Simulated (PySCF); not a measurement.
# Thiophene, 2,5-dihydro- (C4H6S): NMR shifts, electronic excitations and K edges in gas and solvents, part 2 of 2

PySCF 2.14.0. Atoms count from 0. The steps go on from the part before.

## Step 6: TDDFT and polarisability: CAM-B3LYP/def2-SVPD in acetonitrile

Job settings and geometry (Å):

```
{"job": {"kind": "uv", "xc": "CAM-B3LYP", "basis": "def2-SVPD", "solvent": "acetonitrile", "nstates": 6, "ntriplets": 0}, "charge": 0, "multiplicity": 1}
C     -0.613429     0.886619    -0.259899
C      0.670459     0.905781     0.099655
C      1.293474    -0.408467     0.447954
S     -0.025246    -1.660274     0.247197
C     -1.290320    -0.446875    -0.274721
H     -1.169484     1.787543    -0.535481
H      1.263495     1.823924     0.145599
H      1.672605    -0.419490     1.484417
H      2.145986    -0.644512    -0.212158
H     -2.151494    -0.475767     0.415007
H     -1.670491    -0.701234    -1.279229
```

Level: TDDFT CAM-B3LYP/def2-SVPD, vertical, IEF-PCM acetonitrile (non-equilibrium linear response), core orbitals frozen in the response.

Standard output:

```text
coarse grid: 9688 points
cycle   1  E = -553.8125788145  dE =  6.551e-01  |g| = 2.155e-01  |ddm| = 4.985e+00
cycle   2  E = -553.8255826080  dE = -1.300e-02  |g| = 1.297e-01  |ddm| = 8.251e-01
cycle   3  E = -553.8297010528  dE = -4.118e-03  |g| = 3.080e-02  |ddm| = 2.538e-01
cycle   4  E = -553.8299775144  dE = -2.765e-04  |g| = 8.544e-03  |ddm| = 7.699e-02
cycle   5  E = -553.8299972502  dE = -1.974e-05  |g| = 2.450e-03  |ddm| = 2.366e-02
cycle   6  E = -553.8299991448  dE = -1.895e-06  |g| = 6.005e-04  |ddm| = 6.449e-03
final grid: 88816 points
cycle   7  E = -553.8990626288  dE = -2.014e-05  |g| = 2.652e-03  |ddm| = 5.993e-02
cycle   8  E = -553.8990630253  dE = -3.965e-07  |g| = 2.505e-03  |ddm| = 1.099e-02
cycle   9  E = -553.8990646673  dE = -1.642e-06  |g| = 1.363e-04  |ddm| = 4.318e-03
cycle  10  E = -553.8990646739  dE = -6.592e-09  |g| = 8.574e-05  |ddm| = 4.824e-04
cycle  11  E = -553.8990646759  dE = -2.055e-09  |g| = 1.383e-05  |ddm| = 1.892e-04
cycle  12  E = -553.8990646760  dE = -8.981e-11  |g| = 3.765e-06  |ddm| = 4.867e-05
converged SCF energy = -553.8990646760

Static polarisability (au): isotropic 90.277, principal 71.803 92.334 106.693

Singlet excitations
state   eV       nm        f      main configurations
  1   5.2754    235.0   0.00000   H->L 0.79, H->L+8 0.10
  2   5.9637    207.9   0.04914   H->L+1 0.93
  3   5.9970    206.7   0.04182   H->L+2 0.99
  4   6.3497    195.3   0.00012   H->L+3 0.90
  5   6.8356    181.4   0.03669   H->L+4 0.98
  6   7.1347    173.8   0.00010   H-1->L+1 0.64, H-1->L+3 0.19, H->L+5 0.12
```

Wall time 16 s (1 thread, shared host).

This run: HOMO -7.67 eV, LUMO 1.36 eV; lowest singlet 5.28 eV.

## Step 7: Ultraviolet spectrum: CAM-B3LYP/def2-SVPD in chloroform

The job, as its differences from that of step 6:

```diff
@@ -1,2 +1,2 @@
-{"job": {"kind": "uv", "xc": "CAM-B3LYP", "basis": "def2-SVPD", "solvent": "acetonitrile", "nstates": 6, "ntriplets": 0}, "charge": 0, "multiplicity": 1}
+{"job": {"kind": "uv", "xc": "CAM-B3LYP", "basis": "def2-SVPD", "solvent": "chloroform", "nstates": 6, "ntriplets": 0}, "charge": 0, "multiplicity": 1}
 C     -0.613429     0.886619    -0.259899
```

Level: TDDFT CAM-B3LYP/def2-SVPD, vertical, IEF-PCM chloroform (non-equilibrium linear response), core orbitals frozen in the response.

Standard output:

```text
coarse grid: 9688 points
cycle   1  E = -553.8104251017  dE =  6.572e-01  |g| = 2.181e-01  |ddm| = 4.985e+00
cycle   2  E = -553.8236957559  dE = -1.327e-02  |g| = 1.333e-01  |ddm| = 8.442e-01
cycle   3  E = -553.8280884263  dE = -4.393e-03  |g| = 3.072e-02  |ddm| = 2.661e-01
cycle   4  E = -553.8283608446  dE = -2.724e-04  |g| = 8.732e-03  |ddm| = 7.780e-02
cycle   5  E = -553.8283810936  dE = -2.025e-05  |g| = 2.526e-03  |ddm| = 2.366e-02
cycle   6  E = -553.8283830551  dE = -1.962e-06  |g| = 6.179e-04  |ddm| = 6.646e-03
final grid: 88816 points
cycle   7  E = -553.8974573017  dE = -2.006e-05  |g| = 2.697e-03  |ddm| = 6.002e-02
cycle   8  E = -553.8974576315  dE = -3.298e-07  |g| = 2.596e-03  |ddm| = 1.115e-02
cycle   9  E = -553.8974593959  dE = -1.764e-06  |g| = 1.380e-04  |ddm| = 4.475e-03
cycle  10  E = -553.8974594023  dE = -6.468e-09  |g| = 8.507e-05  |ddm| = 4.837e-04
cycle  11  E = -553.8974594043  dE = -2.000e-09  |g| = 1.428e-05  |ddm| = 1.882e-04
cycle  12  E = -553.8974594044  dE = -8.686e-11  |g| = 3.713e-06  |ddm| = 4.626e-05
converged SCF energy = -553.8974594044

Static polarisability (au): isotropic 81.891, principal 63.653 84.915 97.106

Singlet excitations
state   eV       nm        f      main configurations
  1   5.2437    236.4   0.00000   H->L 0.78, H->L+8 0.11
  2   5.9160    209.6   0.04035   H->L+2 0.99
  3   5.9545    208.2   0.04702   H->L+1 0.91
  4   6.3261    196.0   0.00005   H->L+3 0.88
  5   6.8209    181.8   0.03832   H->L+4 0.98
  6   7.1190    174.2   0.00023   H-1->L+1 0.69, H->L+5 0.13, H-1->L+3 0.13
```

Wall time 16 s (1 thread, shared host).

In short: HOMO -7.63 eV, LUMO 1.38 eV; lowest singlet 5.24 eV.

## Step 8: K-edge absorption: BHandHLYP/def2-SVPD+aug-pcX-1+pcseg-1

The job, as its differences from that of step 7:

```diff
@@ -1,2 +1,2 @@
-{"job": {"kind": "uv", "xc": "CAM-B3LYP", "basis": "def2-SVPD", "solvent": "chloroform", "nstates": 6, "ntriplets": 0}, "charge": 0, "multiplicity": 1}
+{"job": {"kind": "xas", "xc": "BHandHLYP", "basis": {"default": "aug-pcX-1", "H": "pcseg-1", "S": "def2-SVPD"}}, "charge": 0, "multiplicity": 1}
 C     -0.613429     0.886619    -0.259899
```

Method: core-valence-separated TDA BHandHLYP/aug-pcX-1 H:pcseg-1 S:def2-SVPD, K edges, non-relativistic, gas phase.

Standard output:

```text
coarse grid: 9688 points
cycle   1  E = -553.8829049262  dE =  7.066e-01  |g| = 2.522e-01  |ddm| = 4.437e+00
cycle   2  E = -553.9009821850  dE = -1.808e-02  |g| = 1.340e-01  |ddm| = 7.889e-01
cycle   3  E = -553.9054506865  dE = -4.469e-03  |g| = 4.245e-02  |ddm| = 2.560e-01
cycle   4  E = -553.9059277429  dE = -4.771e-04  |g| = 8.974e-03  |ddm| = 7.266e-02
cycle   5  E = -553.9059468367  dE = -1.909e-05  |g| = 2.661e-03  |ddm| = 1.765e-02
cycle   6  E = -553.9059487972  dE = -1.960e-06  |g| = 6.563e-04  |ddm| = 7.728e-03
final grid: 88816 points
cycle   7  E = -553.9575445137  dE = -4.859e-05  |g| = 2.812e-03  |ddm| = 3.431e-02
cycle   8  E = -553.9575446914  dE = -1.777e-07  |g| = 2.522e-03  |ddm| = 8.464e-03
cycle   9  E = -553.9575463054  dE = -1.614e-06  |g| = 2.086e-04  |ddm| = 4.965e-03
cycle  10  E = -553.9575463183  dE = -1.285e-08  |g| = 6.823e-05  |ddm| = 5.309e-04
cycle  11  E = -553.9575463196  dE = -1.304e-09  |g| = 1.666e-05  |ddm| = 1.220e-04
cycle  12  E = -553.9575463197  dE = -9.618e-11  |g| = 7.441e-06  |ddm| = 4.986e-05
converged SCF energy = -553.9575463197

C K edge
   eV          f      from atoms
  282.917   0.00010   C0 C1
  282.922   0.12351   C1 C0
  285.514   0.04166   C2 C4
  285.519   0.06180   C4 C2
  285.943   0.00967   C0 C1
  285.969   0.02452   C1 C0
  286.476   0.03069   C4 C2
  286.477   0.00325   C2 C4
  286.549   0.00014   C4 C2
  286.552   0.00623   C2 C4
  286.913   0.00155   C1 C0
  286.923   0.00555   C0 C1
  287.152   0.00543   C4 C2
  287.154   0.05638   C2 C4
  287.216   0.00001   C0 C1
  287.230   0.01030   C1 C0
  287.403   0.00104   C4
  287.405   0.00088   C2
  287.416   0.00384   C0 C1
  287.421   0.00517   C1 C0
```

Wall time 12 s (1 thread, shared host).

## Step 9: Side by side: NMR shifts

Shifts (ppm), means over like atoms, with basis size and wall time:

```csv
run,C0,C2,H5,H7,S3,functions,time
PBE0/pcSseg-1 in acetonitrile,138.0,45.8,6.07,3.88,-70,122,12 s
PBE0/pcSseg-1 in chloroform,137.6,45.6,6.01,3.84,-64,122,12 s
```

The continuum's effect on the ground state:

```csv
solvent,ε,polarisation energy (Eh),μ (D)
chloroform,4.71,-0.0047,2.33
acetonitrile,35.69,-0.0068,2.50
```

## Step 10: Run by run: electronic excitations

Excitations and ground-state properties, with basis size and wall time:

```csv
run,lowest singlet (eV),brightest (eV),f,gap (eV),α (Å³),μ (D),functions,time
CAM-B3LYP/def2-SVPD,5.19,6.81,0.028,8.88,9.57,1.83,155,20 s
CAM-B3LYP/def2-SVPD in acetonitrile,5.28,5.96,0.049,9.03,13.38,2.50,155,16 s
CAM-B3LYP/def2-SVPD in chloroform,5.24,5.95,0.047,9.01,12.14,2.30,155,16 s
```

The continuum's effect on the ground state:

```csv
solvent,ε,polarisation energy (Eh),μ (D)
chloroform,4.71,-0.0046,2.30
acetonitrile,35.69,-0.0067,2.50
```

## Step 11: Results

What follows sums up all 2 parts.

```
                                                                             quantity                                                  value
                                                                          point group                                                    C2v
                                                 rotational constants (main isotopes)                                   6.64, 4.79, 2.88 GHz
13C shifts against TMS (PBE0/pcSseg-1, acetonitrile, means over atoms taken as alike)                                        138.0, 45.8 ppm
 1H shifts against TMS (PBE0/pcSseg-1, acetonitrile, means over atoms taken as alike)                                         6.07, 3.88 ppm
                                 33S shifts against CS2 (PBE0/pcSseg-1, acetonitrile)                                                -70 ppm
                                                 lowest singlet (CAM-B3LYP/def2-SVPD)                            5.19 eV (239 nm), f = 0.000
                                             brightest single state of those computed                            state 5, 6.81 eV, f = 0.028
                                                                             C K edge  first line 282.92 eV, strongest 282.92 eV (f = 0.124)
                                                             range of the shift of S3                                         -70 to -64 ppm
                                                          range of the lowest singlet                                        5.19 to 5.28 eV
```

The optimisation took 2 steps and gained 0.035 eV; among the close pairs (by a distance rule), C0–H5 changed most, from 1.078 to 1.094 Å. H5, H6 (mean) (hydrogen on an alkene CH) lies farthest downfield among hydrogen, at 6.07 ppm; a vinylic proton, deshielded by the sp2 carbon and the C=C anisotropy. At PBE0/pcSseg-1: Shielding is most anisotropic at S3 (span 489 ppm, paramagnetic term -490 ppm). The lowest singlet, at 5.19 eV, is HOMO→LUMO+1 0.76, HOMO→LUMO+8 0.13 and is dark; of the 6 states computed, the strongest absorption comes from state 5 at 6.81 eV. The dipole moment, 1.83 D, compares with 1.75 D measured (one conformer here). At the C edge the strongest single line lifts a 1s electron of C1 and C0 into LUMO+3 (weight 0.84), 0.0 eV above the first line. Absolute edge energies from this method are off by several eV; spacings are better. In ppm, S3 moves most: its shift spreads over 6 ppm, from -70 (PBE0/pcSseg-1 in acetonitrile) to -64 (PBE0/pcSseg-1 in chloroform). The lowest singlet runs from 5.19 eV (CAM-B3LYP/def2-SVPD) to 5.28 eV (CAM-B3LYP/def2-SVPD in acetonitrile), while the orbital gap spans 8.88 to 9.03 eV. The lowest state need not be the same one in every run.
